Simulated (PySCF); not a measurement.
Compound: dibromodichloromethane, CBr2Cl2.
Numbering: `[Cl:1][C:2]([Cl:3])([Br:4])[Br:5]`

Level of theory: PBE0-D3(BJ)/def2-SVP geometry optimisation, gas phase (PySCF 2.14.0).

What internal coordinates does the optimisation give?

```json
{"bond": "Cl1–C2, C2–Cl3", "length (Å)": "1.763"}
{"bond": "C2–Br4, C2–Br5", "length (Å)": "1.943"}
```

Bonds in one row agree within 0.01 Å and their mean is given. A selection of angles:
```json
{"angle": "Cl1–C2–Cl3", "degrees": "109.9"}
{"angle": "Cl1–C2–Br4", "degrees": "109.5"}
{"angle": "Br4–C2–Br5", "degrees": "109.1"}
```

Point group: C2v (every atom within 0.08 Å of its image). Stationary, but not proved a minimum.

***

Compound: N2H4.
Bonds: N1–N2. Hydrogens: H3, H4 on N1; H5, H6 on N2.

Computed with PBE0-D3(BJ)/def2-SVP geometry optimisation, gas phase in PySCF.

(1) What internal coordinates does the optimisation give?

Answers

(1) 
```csv
bond,length (Å)
N1–N2,1.403
N1–H3 and 3 like bonds,1.019
```

Bonds in one row agree within 0.01 Å and their mean is given. A selection of angles:
```csv
angle,degrees
N2–N1–H3,108.9
N2–N1–H4,113.4
H3–N1–H4,107.3
```

N1 (hydrazine nitrogen) is pyramidal (angles 113.4°, 108.9° and 107.3°, sum 329.7°, 0.37 Å off the plane of its three neighbours).

Point group: C2 (every atom within 0.08 Å of its image). Not checked by PBE0-D3(BJ)/def2-SVP frequencies. One conformer, not necessarily the lowest (H–N1–N2–H 151° and -90°).

***

Diboron dioxide, B2O2.
Atom-mapped SMILES: `[O:1]=[B:2][B:3]=[O:4]`

Computed with PBE0-D3(BJ)/def2-SVP geometry optimisation, gas phase (PySCF).

Problem. Give the optimised bond lengths and angles.

Solution. 
| bond | length (pm) | order |
| --- | --- | --- |
| O1=B2, B3=O4 | 119.9 | double |
| B2–B3 | 165.2 | single |

Bonds in one row agree within 1 pm and their mean is given. Orders are formal, as drawn. A selection of angles:
| angle | degrees |
| --- | --- |
| O1–B2–B3 | 179.9 |

Point group: D∞h (tolerance 0.08 Å). Stationary, but not proved a minimum.

***

Compound: C2Cl4.
Bonds: Cl1–C2, C2–Cl3, C2–C4 (double), C4–Cl5, C4–Cl6.

Method used: PySCF 2.14.0, PBE0-D3(BJ)/def2-TZVP geometry optimisation, gas phase.

**Question.** What internal coordinates does the optimisation give?

**Answer.** 
```tsv
bond	length (bohr)	order
Cl1–C2 and 3 like bonds	3.219	single
C2=C4	2.531	double
```

Bonds in one row agree within 0.02 bohr and their mean is given. Orders are formal, as drawn. A selection of angles:
```tsv
angle	degrees
Cl1–C2–Cl3	115.6
Cl1–C2–C4	122.2
```

Torsions: Cl1–C2–C4–Cl5 0° (synperiplanar).

All 4 C–Cl bonds measure 1.703 to 1.704 Å. The 6 heavy atoms lie in one plane (0.000 Å rms).

Point group: D2h (every atom within 0.08 Å of its image). Stationary, but not proved a minimum.

Time: 3.1 min wall, 7.3 min CPU; peak memory 0.92 GiB. Hardware: Intel Xeon at 2.70 GHz, 2 threads, shared host. This is the geometry optimisation.

***

Compound: Au(CO)(SH), CHAuOS (singlet state).
Bonds: Au1–C2, Au1–S4, C2–O3. Hydrogens: H5 on S4.

Computed, not measured: PBE0-D3(BJ)/def2-SVP geometry optimisation, gas phase, def2 core potentials past Kr in PySCF 2.14.0.

(1) List the bond lengths and angles at this level.

## Answers

(1) 
| bond | length (pm) |
| --- | --- |
| Au1–C2 | 193.1 |
| Au1–S4 | 228.5 |
| C2–O3 | 113.2 |
| S4–H5 | 135.3 |

A selection of angles:
| angle | degrees |
| --- | --- |
| C2–Au1–S4 | 178.5 |
| Au1–C2–O3 | 179.3 |
| Au1–S4–H5 | 95.4 |

The 4 heavy atoms lie on one line within 0.05 Å.

Point group: Cs (tolerance 0.08 Å). Not checked by PBE0-D3(BJ)/def2-SVP frequencies.

The run took 20 s on Arm Neoverse V2, one thread, no GPU, shared host, and the process peaked at 0.33 GiB of memory. That covers the optimisation of the geometry.
